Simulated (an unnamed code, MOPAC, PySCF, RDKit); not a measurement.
Pair of molecules: CH4 (SMILES C) (first 5 atoms) with C2H4 (SMILES C=C); geometry from B3LYP-D3(BJ)/def2-TZVP, rigid monomers moved along the line of their centres of mass till H2···C6 is 3.42 Å.
(charge 0, multiplicity 1):
```xyz
11

C      0.011    -0.014    -0.449
H      0.575     0.141     0.469
H      0.588     0.348    -1.300
H     -0.193    -1.077    -0.575
H     -0.931     0.531    -0.392
C     -0.523     0.022     3.705
C      0.502     0.007     4.543
H     -0.914    -0.888     3.265
H     -1.014     0.945     3.421
H      0.893     0.918     4.981
H      0.994    -0.916     4.826
```

Counterpoise-corrected where a basis set is named; no monomer relaxation. Rows marked so take none.

Frozen-core correlation. CBS: X⁻³ extrapolation of the correlation energy, Hartree–Fock from the larger set. Rows in 6-31G* carry no dispersion term and start afresh at each structure (6-31G* with six Cartesian d functions). The state reached by PM3 isn't checked.

Programs: unnamed code; MOPAC for PM3 (differences of heats of formation); PySCF for 6-31G* rows, the dispersion terms; RDKit for the force fields.

```tsv
level	interaction energy (kcal/mol)
MMFF94	-0.29
PM3	-0.11
HF/aug-cc-pVDZ	0.08
B3LYP/6-31G* (no counterpoise)	-0.18
B3LYP-D4/def2-TZVPPD	-0.39
PBE0/def2-TZVPPD	-0.18
M06-2X/6-31G* (no counterpoise)	[?]
CCSD(T)/aug-cc-pVDZ	-0.40
MP2/CBS(aug-cc-pVDZ, aug-cc-pVTZ) + ΔCCSD(T)/aug-cc-pVDZ	[?]
```

Q: What belongs in the gaps?

A: 
- M06-2X/6-31G* (no counterpoise), interaction energy (kcal/mol): -0.52
- MP2/CBS(aug-cc-pVDZ, aug-cc-pVTZ) + ΔCCSD(T)/aug-cc-pVDZ, interaction energy (kcal/mol): -0.44
